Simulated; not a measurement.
Input (LC-wPBE/def2-TZVPD):

Input:
```yaml
crystal:
  periodic: [false, false, false]
  atoms:
    - {symbol: Si, position_ang: [-0.00000000, -0.00000000, -0.55023073]}
    - {symbol: O, position_ang: [0.00000000, 0.00000000, 0.96290378]}
basis:
  gaussian:
    orbitals: def2-TZVPD
hamiltonian:
  xc: {name: LC-wPBE}
output: {forces: true}
```

Output:

```
Functional definition: LC-wPBE
integrals: 0.02 GiB planned
459 factors; their error is unknown
integrals: 0.05 GiB planned
160 factors; integrals over basis functions are off by at most 1.1e-4 eV
mean field: 0.17 GiB planned
mean field evaluation 1: about -9913.7084 eV, gradient 6.6e1 eV
mean field evaluation 2: about -9886.9472 eV, gradient 1.3e2 eV
mean field evaluation 4: about -9921.6317 eV, gradient 1.2e0 eV
mean field evaluation 8: about -9921.6316 eV, gradient 7.4e-2 eV
mean field evaluation 16: about -9921.6317 eV, gradient 1.4e-5 eV
mean field -9921.63168555 eV, -364.6132393206 hartree, gradient 1.4e-5 eV, S^2 0.000000; 0 other end points of the search recorded, 0 dependent functions left out
the calculation of the forces begins
reference -9921.63168556 eV, -364.6132393208 hartree; 11, 11 occupied and 72, 72 virtual orbitals, 459 factors
Total energy: -9921.63168556 eV, -364.6132393208 hartree
Atom 0 at    -0.000000    -0.000000    -0.550231 Å, force    -0.000000     0.000000     0.703606 eV/Å
Atom 1 at     0.000000     0.000000     0.962904 Å, force     0.000000    -0.000000    -0.703606 eV/Å
Dipole moment:    -0.000000    -0.000000    -0.677239 e Å
```
